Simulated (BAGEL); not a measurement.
# C2H3ClFN (SMILES C/N=C(\F)Cl) at HF/3-21G (density fitting with qzvpp-jkfit)

Aim: the vertical singlet–triplet gap of C2H3ClFN at HF/3-21G (density fitting with qzvpp-jkfit), from 2 runs. 

The calculation is run with BAGEL 1.2.2.

## (1) The structure to begin with

C2H3ClFN has 8 atoms, charge 0, and is taken as a singlet. SMILES: `C/N=C(\F)Cl`. The shape is that of a PBE0-D4/def2-TZVP optimisation.

Bond lengths: C1–N2 1.443 Å, N2–C3 1.234 Å, C3–F4 1.335 Å, C3–Cl5 1.711 Å, C1–H6 1.092 Å, C1–H7 1.093 Å, C1–H8 1.092 Å. Angles: C1–N2–C3 121.1°, N2–C3–F4 126.1°, N2–C3–Cl5 123.8°, F4–C3–Cl5 110.2°, N2–C1–H6 108.4°, N2–C1–H7 114.4°, N2–C1–H8 108.4°, H6–C1–H7 109.2°, H6–C1–H8 107.0°, H7–C1–H8 109.2°.

## (2) The energy at HF/3-21G (density fitting with qzvpp-jkfit)

calc.json

```json
{ "bagel" : [

{
  "title" : "molecule",
  "basis" : "3-21g",
  "df_basis" : "qzvpp-jkfit",
  "angstrom" : true,
  "geometry" : [
    { "atom" : "C", "xyz" : [   -1.051700,    0.314700,    0.018100 ] },
    { "atom" : "N", "xyz" : [    0.334900,    0.581400,   -0.279000 ] },
    { "atom" : "C", "xyz" : [    1.206400,   -0.268200,   -0.073800 ] },
    { "atom" : "F", "xyz" : [    1.010700,   -1.491400,    0.425000 ] },
    { "atom" : "Cl", "xyz" : [    2.867500,   -0.023900,   -0.400900 ] },
    { "atom" : "H", "xyz" : [   -1.403400,    1.068500,    0.725600 ] },
    { "atom" : "H", "xyz" : [   -1.241300,   -0.680200,    0.428300 ] },
    { "atom" : "H", "xyz" : [   -1.630900,    0.442100,   -0.898900 ] }
  ]
},
{ "title" : "hf", "charge" : 0 },
{ "title" : "print", "file" : "orbitals.molden", "orbitals" : true }

]}
```

The run is started by

```
BAGEL_NUM_THREADS=1 BAGEL calc.json > calc.out
```

Output:

```text
* using 1 threads per process

  ===============================================================
  ===============================================================

  *** Geometry ***

  { "atom" : "C", "xyz" : [     -1.987425,      0.594697,      0.034204 ] },
  { "atom" : "N", "xyz" : [      0.632869,      1.098687,     -0.527234 ] },
  { "atom" : "C", "xyz" : [      2.279766,     -0.506825,     -0.139462 ] },
  { "atom" : "F", "xyz" : [      1.909946,     -2.818338,      0.803134 ] },
  { "atom" : "Cl", "xyz" : [      5.418790,     -0.045164,     -0.757591 ] },
  { "atom" : "H", "xyz" : [     -2.652042,      2.019172,      1.371185 ] },
  { "atom" : "H", "xyz" : [     -2.345717,     -1.285392,      0.809370 ] },
  { "atom" : "H", "xyz" : [     -3.081954,      0.835448,     -1.698675 ] },

  Number of auxiliary basis functions:      486

  Since a DF basis is specified, we compute 2- and 3-index integrals:
    o Being stored without compression. Storage requirement is 0.012 GB

  Number of basis functions:       55
  Number of electrons      :       48

    * METHOD: MOLECULE                             0.18

  *** RHF ***

  === Nuclear Repulsion ===
   218.5270225841

      * DIIS with orbital gradients will be used.

  === RHF iteration (3-21g) ===
      0       -687.18011949          0.02508493           0.04
      1       -687.28315887          0.01720394           0.04
      2       -687.34203775          0.00193111           0.05
      3       -687.34415875          0.00108777           0.05
      4       -687.34456364          0.00031992           0.05
      5       -687.34466625          0.00008120           0.05
      6       -687.34467144          0.00002278           0.05
      7       -687.34467181          0.00000799           0.05
      8       -687.34467185          0.00000167           0.05
      9       -687.34467185          0.00000047           0.05
     10       -687.34467185          0.00000014           0.05
     11       -687.34467185          0.00000005           0.05
     12       -687.34467185          0.00000002           0.05
     13       -687.34467185          0.00000001           0.05
     14       -687.34467185          0.00000000           0.05
    * SCF iteration converged.

    * Permanent dipole moment:
           (    0.813850,     0.122759,    -0.161361) a.u.

    * METHOD: HF                                   0.87

    * METHOD: PRINT                                0.01

  ===============================================================
```

Run time: 1.2 s. Hardware: 1 thread of Arm Neoverse V2, shared host; peak memory 0.086 GiB.

## (3) The triplet at the same level

hf.json

```json
{ "bagel": [

{
  "title": "molecule",
  "basis": "3-21g",
  "df_basis": "qzvpp-jkfit",
  "angstrom": "true",
  "geometry": [
    { "atom": "C", "xyz": [   -1.051700,    0.314700,    0.018100 ] },
    { "atom": "N", "xyz": [    0.334900,    0.581400,   -0.279000 ] },
    { "atom": "C", "xyz": [    1.206400,   -0.268200,   -0.073800 ] },
    { "atom": "F", "xyz": [    1.010700,   -1.491400,    0.425000 ] },
    { "atom": "Cl", "xyz": [    2.867500,   -0.023900,   -0.400900 ] },
    { "atom": "H", "xyz": [   -1.403400,    1.068500,    0.725600 ] },
    { "atom": "H", "xyz": [   -1.241300,   -0.680200,    0.428300 ] },
    { "atom": "H", "xyz": [   -1.630900,    0.442100,   -0.898900 ] }
  ]
},
{
  "title": "uhf",
  "nopen": 2
},
{
  "title": "print",
  "file": "orbitals.molden",
  "orbitals": "true"
}

]}
```

The run is started by

```
BAGEL_NUM_THREADS=1 BAGEL hf.json > hf.out
```

Output:

```text
* using 1 threads per process

  ===============================================================
  ===============================================================

  *** Geometry ***

  { "atom" : "C", "xyz" : [     -1.987425,      0.594697,      0.034204 ] },
  { "atom" : "N", "xyz" : [      0.632869,      1.098687,     -0.527234 ] },
  { "atom" : "C", "xyz" : [      2.279766,     -0.506825,     -0.139462 ] },
  { "atom" : "F", "xyz" : [      1.909946,     -2.818338,      0.803134 ] },
  { "atom" : "Cl", "xyz" : [      5.418790,     -0.045164,     -0.757591 ] },
  { "atom" : "H", "xyz" : [     -2.652042,      2.019172,      1.371185 ] },
  { "atom" : "H", "xyz" : [     -2.345717,     -1.285392,      0.809370 ] },
  { "atom" : "H", "xyz" : [     -3.081954,      0.835448,     -1.698675 ] },

  Number of auxiliary basis functions:      486

  Since a DF basis is specified, we compute 2- and 3-index integrals:
    o Being stored without compression. Storage requirement is 0.012 GB

  Number of basis functions:       55
  Number of electrons      :       48

    * METHOD: MOLECULE                             0.18

  *** Open-shell HF ***

  === Nuclear Repulsion ===
   218.5270225841

      * DIIS with orbital gradients will be used.

  === UHF iteration (3-21g) ===
      0       -687.02356482          0.03891286           0.10
      1       -687.14425490          0.02053815           0.10
      2       -687.17183762          0.01042204           0.10
      3       -687.17979876          0.00265385           0.10
      4       -687.18235651          0.00094042           0.10
      5       -687.18270104          0.00028190           0.09
      6       -687.18276772          0.00010267           0.08
      7       -687.18278110          0.00004107           0.09
      8       -687.18278470          0.00001874           0.10
      9       -687.18278630          0.00000596           0.10
     10       -687.18278650          0.00000259           0.10
     11       -687.18278655          0.00000112           0.10
     12       -687.18278659          0.00000051           0.10
     13       -687.18278660          0.00000026           0.10
     14       -687.18278660          0.00000014           0.10
     15       -687.18278660          0.00000010           0.10
     16       -687.18278660          0.00000008           0.09
     17       -687.18278660          0.00000007           0.08
     18       -687.18278660          0.00000007           0.08
     19       -687.18278660          0.00000007           0.10
     20       -687.18278660          0.00000006           0.10
     21       -687.18278660          0.00000005           0.10
     22       -687.18278660          0.00000002           0.10
     23       -687.18278660          0.00000001           0.10
    * SCF iteration converged.

    * S^2 (UHF) is 2.0252

    * Permanent dipole moment:
           (    1.117377,    -0.065534,    -0.131224) a.u.

    * METHOD: UHF                                  2.50

    * METHOD: PRINT                                0.01

  ===============================================================
```

Wall time 2.9 s (1 thread of Arm Neoverse V2, shared host); peak memory 0.086 GiB.

## (4) Results

Level: HF/3-21G (density fitting with qzvpp-jkfit).

| quantity | value |
| --- | --- |
| singlet: total energy | -687.34467 Eh |
| singlet: dipole moment | 2.13 D |
| singlet: HOMO energy | -11.48 eV |
| singlet: LUMO energy | 4.47 eV |
| singlet: HOMO–LUMO gap | 15.96 eV |
| triplet: total energy | -687.18279 Eh |
| triplet: dipole moment | 2.86 D |
| triplet: ⟨S²⟩ | 2.025 |
| vertical energy of the triplet above the singlet | 4.405 eV |

In words: At this shape the triplet lies 4.41 eV (102 kcal/mol) above the singlet.
